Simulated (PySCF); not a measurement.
C3H7P.
InChI=1S/C3H7P/c1-3-4-2/h3-4H,1H2,2H3

Torsions of this conformer, `[CH2:1]=[CH:2][PH:3][CH3:4]`: C1–C2–P3–C4 118°.

The closed-shell ground state was solved at several levels (PySCF, density fitting, gas phase, non-relativistic). The structure is a single PBE0-D3(BJ)/def2-SVP conformer in the gas phase; no vibrational or solvent corrections.

```json
{"level": "B97-2/pcSseg-2", "basis functions": "249", "total energy (Eh)": "-459.8927", "HOMO (eV)": "-6.38", "LUMO (eV)": "-0.41", "gap (eV)": "5.97", "dipole (D)": "1.21"}
{"level": "PBE0/pcSseg-1", "basis functions": "110", "total energy (Eh)": "-459.5421", "HOMO (eV)": "-6.61", "LUMO (eV)": "-0.22", "gap (eV)": "6.39", "dipole (D)": "1.22"}
```

(1) Estimate the row for CAM-B3LYP/def2-SVPD, a basis of 140 functions; the other rows only guide the guess.

(2) Over all these levels, which gives the widest orbital gap and which the narrowest?

(3) How far do the dipole and the HOMO energy spread over the levels?

Answers

(1) Total energy -459.5952 Eh, HOMO -7.86 eV, LUMO 0.80 eV, gap 8.66 eV, dipole 1.17 D.

(2) CAM-B3LYP/def2-SVPD (range-separated hybrid) has the widest, 8.66 eV, and B97-2/pcSseg-2 (global hybrid, 21 % exact exchange) the narrowest, 5.97 eV. Functional and basis both differ between the two, so the spread mixes both effects.

(3) The dipole runs from 1.17 to 1.22 D (mean 1.20 D) and the HOMO from -7.86 to -6.38 eV.

Wall-clock times with 11 atoms in the input: PBE0/pcSseg-1 NMR shielding, 5 s; B97-2/pcSseg-2 NMR shielding, 15 s; TDDFT CAM-B3LYP/def2-SVPD, 17 s. They ran on one thread of Arm Neoverse V2. The times give a sense of scale, and aren't a controlled comparison. The hosts were shared with other jobs.
